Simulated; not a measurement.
We consider hcp Os, described by PBE (PAW).

Numerical settings: plane-wave cutoff 500 eV, 14×12×1 k mesh (along the axes of the cell as run), Fermi–Dirac smearing 0.1 eV, scalar-relativistic PAW data made under PBE.

Estimate the surface energy of the (11-20) face and work function of the (11-20) face that the calculation returns.


- surface energy of the (11-20) face: 4.12 J/m²
- work function of the (11-20) face: 4.80 eV

The slab of 20 atoms is relaxed and unreconstructed.

Spin–orbit coupling is not included.

Cost on a shared machine: about 80 core-minutes (a rough figure).

The program is a code for electronic structure.
